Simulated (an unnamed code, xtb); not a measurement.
## Relaxing a trial structure of C2H2F3

The starting geometry of this gas-phase doublet has its atoms placed at random.

```xyz
7

C    -0.9218   -1.2832   -0.0957
C     0.5717   -0.8416    1.3969
F    -1.6877    0.0425   -1.4120
F     1.3419    0.5461   -0.5802
F     1.4322    0.0543    0.6720
H    -1.6349   -0.9531   -0.9462
H     2.1334    0.6105   -0.6338
```

One run relaxed it with r2SCAN-D4/def2-SVP. What is a likely outcome?

It loosens into C2F + FH + FH, which stay close as a complex. Distances that change by over a tenth: C2–F5 (1.44 → 1.26 Å), F4–F5 (1.35 → 2.67 Å), F4–H7 (0.80 → 0.98 Å). Contacts that open: C1–H6 (1.16 → 1.56 Å). Contacts that close: C1–C2 (2.16 → 1.28 Å), F3–H6 (1.10 → 1.01 Å).

The energy falls by 15.66 eV over 36 steps:

| step | E − E(last) (eV) |
| --- | --- |
| 1 | 15.661 |
| 5 | 1.781 |
| 9 | 0.720 |
| 13 | 0.670 |
| 17 | 0.631 |
| 20 | 0.588 |
| 24 | 0.441 |
| 28 | 0.030 |
| 32 | 0.001 |
| 36 | 0.000 |

Final geometry (Å):

```xyz
7

C    -0.5940   -0.9427    0.4418
C     0.5128   -0.7150    1.0429
F    -0.8761    0.0178   -1.8248
F     1.2507    0.4746   -0.7189
F     1.5554   -0.5573    1.7255
H    -1.0807   -0.4886   -0.9711
H     0.4669    0.3867   -1.2940
```

From the same start GFN2-xTB ends elsewhere, in pieces: C2HF + FH + F.

From so rough a start the end depends on the optimiser's path, so another program may land elsewhere. The end wasn't checked by frequencies. Open shells are spin-unrestricted. Run with the unnamed code, 4.9 min on 1 thread of Intel(R) Xeon(R) Platinum 8259CL CPU @ 2.50GHz (Skylake/Cascade Lake), with other jobs on the host.
